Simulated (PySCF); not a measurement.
Structure with atom numbers: `[CH3:1][CH2:2][PH:3][CH2:4][CH3:5]`. Each H is labelled by its parent atom.

Geometry: PBE0-D3(BJ)/def2-SVP; GIAO shifts from PySCF 2.14.0 with density-fitted response routines, gas phase, non-relativistic, averaged over equivalent atoms.

At PBE0/pcSseg-1 (147 basis functions, 13 s wall time on 1 thread of an Arm Neoverse V1, shared host):
| atoms | δ (ppm) |
| --- | --- |
| C2/C4 | 20.8 |
| C1/C5 | 13.5 |
| P3 | -75.5 |
| H(P3) | 2.97 |
| H(C2)/H(C4) | 1.44 |
| H(C1)/H(C5) | 1.14 |

δ = σ(ref) − σ, references computed at the same level: TMS for ¹³C (σref 184.41) and ¹H (σref 31.27); ³¹P (σref 310.13) against H3PO4.

Task: Predict the values at wB97X-D/pcSseg-2 on the same geometry.

Result: 
```tsv
atoms	δ at wB97X-D/pcSseg-2	change
C2/C4	21.4	+0.6
C1/C5	13.7	+0.2
P3	-74.3	+1.2
H(P3)	3.02	+0.05
H(C2)/H(C4)	1.49	+0.05
H(C1)/H(C5)	1.13	-0.01
```

Shifts are taken against calculated references (same method and geometry level): ¹³C (σref 184.42) and ¹H (σref 31.36) against TMS; H3PO4 for ³¹P (σref 293.07).

The largest change is at P3 (phosphorus bonded to 2 C, H). Cost: 341 basis functions, 64 s wall time on 1 thread of an Arm Neoverse V1, shared host.

Experimental scales use liquid or dissolved standards, which lie at an offset from isolated H3PO4.
